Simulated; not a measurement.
System: 3,3,3-trifluoroprop-1-ene, C₃H₃F₃ (charge 0, singlet). 
Geometry from a B3LYP-D3(BJ)/def2-TZVP optimisation:
SMILES: C=CC(F)(F)F
```xyz
9

C      2.0913    -0.0935    -0.2724
C      0.9113    -0.6893    -0.2866
C     -0.3683     0.0074     0.0456
F     -0.2004     1.3036     0.3612
F     -0.9862    -0.5842     1.0928
F     -1.2336    -0.0445    -0.9922
H      2.9913    -0.6393    -0.5204
H      2.1956     0.9516    -0.0142
H      0.7883    -1.7342    -0.5425
```


Property: enthalpy of formation at 298 K (from the atomisation energy, B3LYP-D3(BJ)/def2-TZVP harmonic zero-point and thermal terms from the program, and the atoms' enthalpies of formation in the G2/97 table; no spin-orbit terms, and no core term in the frozen-core levels), in kJ/mol. Cores are frozen in the correlated levels unless marked. UHF or UKS for open shells. No spin-orbit coupling. Non-relativistic. The coupled-cluster limit lacks core correlation, which all-electron functionals hold. CBS marks a two-point X^-3 extrapolation of the correlation energy; Hartree-Fock from the larger set.

```csv
level,program,enthalpy of formation at 298 K (kJ/mol)
HF/6-31G,unnamed code,767.9
B97M-V/def2-TZVPD,unnamed code,-625.1
BHLYP/def2-TZVPD,unnamed code,-429.4
CAM-B3LYP-D4/def2-TZVPD,unnamed code + dftd4,-647.6
PBE-QIDH/def2-TZVPD,unnamed code,-606.7
RPA@PBE/cc-pVTZ,unnamed code,-288.3
MP2/aug-cc-pVTZ,unnamed code,-677.3
```

Q: Estimate the value at CCSD(T)/CBS(aug-cc-pVTZ,aug-cc-pVQZ) as computed with an electronic-structure code.

A: -629.2 kJ/mol, so MP2/aug-cc-pVTZ differs from it by -48.1 kJ/mol.
